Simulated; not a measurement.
Consider the hydrogenolysis of a C–N bond: `C[C@@H]1O[C@]1(N)F` + H₂ → `C[C@@H]1O[C@H]1F` + NH₃.

Isolated molecules relaxed with PBE0-D4/def2-TZVP; ΔE leaves out vibrations. CBS: MP2 limit from def2 TZ/QZ plus the TZ coupled-cluster correction, frozen cores. This one scheme is used for every species. Functionals use def2-TZVPP. Each species was taken in one conformer, which may not be the lowest.

```tsv
level	ΔE (kcal/mol)
r2SCAN0	-12.6
HF/def2-TZVPP	-16.4
CCSD/def2-TZVPP	-14.2
HF/def2-QZVPP	-16.5
```

Task: What does CCSD(T)/CBS give? (Estimate.)

Result: The calculation gave: -13.4 kcal/mol. The listed levels differ from it by 0.8, -3.0, -0.8, -3.1 kcal/mol.

Task: What do rigid-rotor, harmonic-oscillator terms from PBE0-D4/def2-TZVP frequencies (298.15 K, 1 bar) make of the CCSD(T)/CBS value? (Estimate.)

Result: Computed: ΔZPE = +4.8 kcal/mol, ΔH = -9.1 kcal/mol, ΔS = 36 J/(mol·K), ΔG = -11.6 kcal/mol.

Largest T1 diagnostic among the species: 0.012.

At CCSD(T), def2-SVP lies +3.7 kcal/mol from the extrapolated value and def2-TZVPP +0.2 kcal/mol. The D4 term adds +1.9 kcal/mol with B3LYP and +1.0 kcal/mol with PBE0; it sums over pairs of atoms, weighted by their polarisabilities, and B3LYP, whose exchange is more repulsive, gets the larger term. In def2-TZVPP, CCSD(T) changes the Hartree–Fock value by +3.2 kcal/mol (the triples alone add +1.0 kcal/mol) and MP2 changes it by +3.7 kcal/mol.

CCSD(T)/CBS has its own doubt, a few kJ/mol and more with outer-core shells, so smaller differences from it don't rank the levels.

B3LYP here is the variant with VWN-RPA as its local correlation; programs differ in this.

Wall-clock times of runs on species here (2 to 12 atoms): PBE0-D4/def2-TZVPP single point (4 runs), 0.05 to 3 s each on 2 to 4 threads; CCSD(T)/def2-QZVPP single point (2 runs), 0.15 to 10 s each on 2 threads; MP2/def2-QZVPP single point (2 runs), 16 to 28 s each on 4 threads; PBE0-D4/def2-TZVP vibrational analysis (4 runs), 0.15 s to 2.7 min each on 2 to 4 threads. They ran on various AMD EPYC and Arm Neoverse processors (where recorded). Some hosts were shared, so the times are rough. The program was a development build.
